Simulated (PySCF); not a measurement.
PySCF input:

```python
from pyscf import gto, scf, dft

mol = gto.M(
    atom='''
    C    -0.18331015    0.82218101   -0.00200557
    C     0.95939345    1.42913572   -0.00491648
    Cl   -0.32505073   -0.94519596    0.00290529
    H    -1.15024766    1.30588412   -0.00222400
    H     2.01961031    1.25454689   -0.00563361
    ''',
    basis='def2-tzvpd',
    charge=0,
    spin=1,
    verbose=4,
)

mf = dft.UKS(mol, xc='mn15').density_fit(auxbasis='def2-universal-jkfit')
mf.grids.level = 4
mf.conv_tol = 1e-9
mf.max_cycle = 100
mf.max_memory = 1500
mf.kernel()
if not mf.converged:
    mf = mf.newton()
    mf.kernel(mf.make_rdm1())
for _ in range(2):
    mo, _, stable, _ = mf.stability(return_status=True)
    if stable:
        break
    mf.kernel(mf.make_rdm1(mo, mf.mo_occ))
mf.analyze()
```

Predict the final energy.

-537.34613 Eh (MN15/def2-TZVPD).
